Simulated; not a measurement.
## Worked example: correlation energy of [NH2···H···CN], doublet

Geometry: a point of a hydrogen-transfer path between rigid fragments, not a stationary point.

```xyz
6

N    -1.8617   -0.0132   -0.0206
H    -2.1589    0.9546   -0.0206
H    -2.1589   -0.4155    0.8596
H    -0.7067   -0.0132   -0.0206
N     1.7324   -0.0132   -0.0206
C     0.5723   -0.0132   -0.0206
```

Basis cc-pVDZ. Correlated methods freeze the noble-gas cores, which leaves 17 electrons in 54 orbitals. R marks a restricted (for open shells ROHF) determinant, U an unrestricted one.

Full CI isn't at hand for all of this; UCCSDT(Q) serves as the reference, and is uncertain by about the last step of the cluster series.

Unrestricted rows (U) aren't spin-pure: their determinants' ⟨S²⟩ exceeds S(S+1) by up to 0.12, so they mix in states of higher spin.

Runs differ by some tens of microhartree through their thresholds and, for an open shell, their frozen cores, so steps under 0.03 kcal/mol mean nothing.

```csv
level,total energy (hartree)
UHF,-148.397372
UMP2,-148.837876
UCCSD,-148.871975
UCCSD(T),-148.889710
UCCSDT,-148.890812
UCCSDT(Q),-148.892862
```

Problem. What is the correlation energy at UCCSDT(Q), and what share of it do UMP2 and UCCSD recover?

Solution. E(corr) = -148.892862 − (-148.397372) = -0.495490 hartree = -13.483 eV. UMP2: -0.440504 / -0.495490 = 88.90 %. UCCSD: -0.474603 / -0.495490 = 95.78 %.

Problem. By how many kcal/mol does UCCSD(T) miss UCCSDT(Q) (1 hartree = 627.509 kcal/mol), and which steps make up the rest?

Solution. -148.889710 − (-148.892862) = 0.003152 hartree = 1.98 kcal/mol. Steps: UCCSDT − UCCSD(T) = -0.69, UCCSDT(Q) − UCCSDT = -1.29 kcal/mol. Differences between like states or geometries often cancel part of this.

Time and hardware: 17 timed runs behind this (inputs of 6 atoms) took 0.89 to 28 s of wall time each (median 4.7 s), on 1 to 2 threads of AMD EPYC 7R13, plus one NVIDIA H100 GPU for 3 of the runs. Among them: CCSD(T)/cc-pVDZ (2 runs), 18 to 20 s each on one thread; CCSDT(Q)/cc-pVDZ (2 runs), 19 to 28 s each on one NVIDIA H100 GPU, with 2 threads. This isn't a like-for-like benchmark. The hosts and some GPUs were shared with other jobs. The program was a development build.
